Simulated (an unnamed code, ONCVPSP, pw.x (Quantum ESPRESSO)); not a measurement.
## carbon (C): does the ONCV potential hold in the solid?

| Item | Value |
| --- | --- |
| Element | C (Z = 6) |
| Generator | ONCVPSP 4.0.1.1 (patched build) |
| Type | optimised norm-conserving Vanderbilt (ONCV) |
| Functional | PBE |
| Relativity | scalar-relativistic |
| Frozen core | [He] |
| Valence charge | 4 |
| Reference configuration | 2s2 2p2 |
| Partial waves | 2s: rc 1.15 bohr, ncon 3, nbas 7, qcut 6.4 1/bohr, 2 projectors, debl 4 Ha; 2p: rc 2.80 bohr, ncon 4, nbas 7, qcut 5.7 1/bohr, 2 projectors, debl 3.5 Ha; d scattering state at 0.22 Ha: rc 2.60 bohr, ncon 4, nbas 9, qcut 3.9 1/bohr, 1 projector |
| Local potential | polynomial inside 1.05 bohr (lpopt 5, dvloc0 4 Ha) |
| Core correction | none |

Crystal test: diamond C in pw.x 7.5, no spin, 13³ k-points, Fermi–Dirac smearing 0.01 Ry, cutoffs 80/320 Ry. The reference is all-electron LAPW (unnamed code) with the same functional, mesh and smearing; V0 and B0 come from Birch–Murnaghan fits to the pressures at five volumes. Errors are pseudo minus all-electron; Δ is the rms difference of the E(V) curves that follow from these fits, minima aligned, over ±6 % about the mean V0.

All-electron: a0 = 3.572 Å (V0 = 5.69 Å³/atom), B0 = 433.5 GPa.

Q: How far does the potential miss the all-electron equation of state?

A: converged, but broken (pressure over 100 GPa off). The pressure does not cross zero within the volumes sampled, so no fit is given. The largest radius (2.80 bohr) exceeds half the bond length (1.46 bohr), so the spheres overlap, which is one possible source of error among others. The pseudo pressure rises with volume over part of the range, a mechanical instability. A pressure error of this size marks a broken potential; the numbers have no physical meaning.

| V (Å³/atom) | P all-electron (GPa) | P pseudo (GPa) |
| --- | --- | --- |
| 5.386 | 26.82 | -114.41 |
| 5.527 | 13.67 | -115.90 |
| 5.669 | 1.97 | -116.74 |
| 5.811 | -8.43 | -117.07 |
| 5.952 | -17.68 | -117.00 |

Q: At the middle volume, how do free energy and pressure move when the wave cutoff is lowered (ecutrho kept at four times it)?

A:

```csv
cutoff (Ry),shift of F (meV/atom),shift of P (GPa)
36,+19.6,-3.20
48,+2.3,+0.02
64,+1.2,-0.07
```

Input at the middle volume:

```
&control
  calculation='scf', prefix='x', pseudo_dir='./', outdir='./tmp', tstress=.true., disk_io='none'
/
&system
  ibrav=0, nat=2, ntyp=1, ecutwfc=80, ecutrho=320, nbnd=11,
  occupations='smearing', smearing='fd', degauss=0.01
/
&electrons
  conv_thr=1e-09, mixing_beta=0.4, electron_maxstep=70
/
ATOMIC_SPECIES
C 1.0 C.UPF
CELL_PARAMETERS angstrom
  0.00000000 1.78307175 1.78307175
  1.78307175 0.00000000 1.78307175
  1.78307175 1.78307175 0.00000000
ATOMIC_POSITIONS crystal
C 0.0000 0.0000 0.0000
C 0.2500 0.2500 0.2500
K_POINTS automatic
13 13 13 0 0 0
```

```bash
pw.x < C.scf.in > C.scf.out
```

Lines of the output:

```
Message from routine setup:
     using ibrav=0 with symmetry is DISCOURAGED, use correct ibrav instead
     lattice parameter (alat)  =       4.7652  a.u.
     unit-cell volume          =      76.5126 (a.u.)^3
     number of electrons       =         8.00
     number of Kohn-Sham states=           11
     kinetic-energy cutoff     =      80.0000  Ry
     charge density cutoff     =     320.0000  Ry
     scf convergence threshold =      1.0E-09
     Exchange-correlation= PBE
     number of k points=    84  Fermi-Dirac smearing, width (Ry)=  0.0100
     iteration #  1     ecut=    80.00 Ry     beta= 0.40
     total energy              =     -22.64669998 Ry
     estimated scf accuracy    <       0.11844238 Ry
     iteration #  2     ecut=    80.00 Ry     beta= 0.40
     total energy              =     -22.63979837 Ry
     estimated scf accuracy    <       0.03412141 Ry
     iteration #  3     ecut=    80.00 Ry     beta= 0.40
     total energy              =     -22.64157420 Ry
     estimated scf accuracy    <       0.00030226 Ry
     iteration #  4     ecut=    80.00 Ry     beta= 0.40
     total energy              =     -22.64160717 Ry
     estimated scf accuracy    <       0.00000272 Ry
     iteration #  5     ecut=    80.00 Ry     beta= 0.40
     total energy              =     -22.64160804 Ry
     estimated scf accuracy    <       0.00000008 Ry
     iteration #  6     ecut=    80.00 Ry     beta= 0.40
     total energy              =     -22.64160802 Ry
     estimated scf accuracy    <       0.00000008 Ry
     iteration #  7     ecut=    80.00 Ry     beta= 0.40
     the Fermi energy is    15.1245 ev
!    total energy              =     -22.64160803 Ry
     estimated scf accuracy    <          9.7E-10 Ry
     smearing contrib. (-TS)   =      -0.00000000 Ry
     The total energy is F=E-TS. E is the sum of the following terms:
     one-electron contribution =       8.30291879 Ry
     hartree contribution      =       1.73239346 Ry
     xc contribution           =      -7.09795397 Ry
     ewald contribution        =     -25.57896632 Ry
     convergence has been achieved in   7 iterations
          total   stress  (Ry/bohr**3)                   (kbar)     P=    -1167.40
     Message from routine punch:
     Nothing written, as per user request (disk_io='none')
```

The run at the middle volume (84 k-points, 7 iterations) took about 14 s on one core of a shared host (Neoverse-N1, 64 threads, 124 GiB, load 56).
